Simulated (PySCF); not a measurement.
Lewis adducts of In(Cl)3. All species are isolated molecules in the gas phase. One relaxed conformer stands for each flexible species; it need not be the lowest. Strings in code marks are SMILES.

Computed with PBE-D3(BJ)/def2-TZVP // B3LYP-D3(BJ)/def2-SVP (PySCF). All candidates: neutral, multiplicity 1. Excitations are Tamm–Dancoff values on a coarser integration grid. The basis has no diffuse functions, so Rydberg states are missing or too high.

* **HOMO–LUMO gap**: 4.29 eV
* **T1 excitation (TDA)**: 4.15 eV
* **S1 excitation (TDA)**: 4.43 eV

Problem. Name which member has these values.
(A) `COC`
(B) `CO`
(C) `c1ccncc1`
(D) [In(Cl)3(O(CH3)2)]

Solution. D, [In(Cl)3(O(CH3)2)]. The others give `COC`: 6.38 eV, 6.23 eV, 6.46 eV; `CO`: 6.37 eV, 6.15 eV, 6.50 eV; `c1ccncc1`: 4.04 eV, 3.72 eV, 4.35 eV
